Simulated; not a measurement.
A run for the program: R-BLYP/def2-TZVPPD on C2H6O (SMILES COC). Files ending in .json are basis or fitting sets from the Basis Set Exchange.

Input:
```yaml
crystal:
  periodic: [false, false, false]
  atoms:
    - {symbol: C, position_ang: [0.41613867, -0.98280550, 3.57797511]}
    - {symbol: O, position_ang: [-0.16109114, -0.09027583, 2.61797358]}
    - {symbol: C, position_ang: [-0.96248009, 0.95212991, 3.18605218]}
    - {symbol: H, position_ang: [-0.37737037, -1.47468687, 4.14388400]}
    - {symbol: H, position_ang: [1.06696771, -0.42342737, 4.25279163]}
    - {symbol: H, position_ang: [0.99104656, -1.71481727, 3.01956679]}
    - {symbol: H, position_ang: [-1.79565123, 0.51458746, 3.73872838]}
    - {symbol: H, position_ang: [-1.33871092, 1.55383400, 2.36360489]}
    - {symbol: H, position_ang: [-0.34959782, 1.56713850, 3.84727117]}
basis:
  gaussian:
    orbitals: def2-TZVPPD.json
hamiltonian:
  xc: {name: BLYP}
scf: {lower_state_search: off}
```

Problem. Predict the final total energy.

Solution. -155.0277 hartree.
